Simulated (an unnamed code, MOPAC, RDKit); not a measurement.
Complex: HF (SMILES F) (first 2 atoms) with HF (SMILES F); geometry from B3LYP-D3(BJ)/def2-TZVP, rigid monomers moved along the line of their centres of mass till H2···F3 is 3.25 Å.
(charge 0, multiplicity 1):
```xyz
4

F     -0.084     0.717    -0.149
H     -0.048     0.551     0.767
F      0.610    -0.499     3.769
H      1.284    -1.136     3.767
```

Monomers are frozen at their geometry in the pair; levels with a basis set take the counterpoise correction. RDKit's UFF carries no charges.

Correlated levels freeze the cores. The state that PM6 reach isn't checked.

The values were computed with the unnamed code (Gaussian orbitals); MOPAC for PM6 (differences of heats of formation); RDKit for the force fields. Each number belongs to the level named beside it.

Predict the interaction energy from UFF.

-4 meV

Predict the interaction energy from PM6.

-19 meV

Estimate the interaction energy that SCS-MP2/aug-cc-pVTZ returns for this input.

-54 meV

The unnamed code is a program for electronic structure.
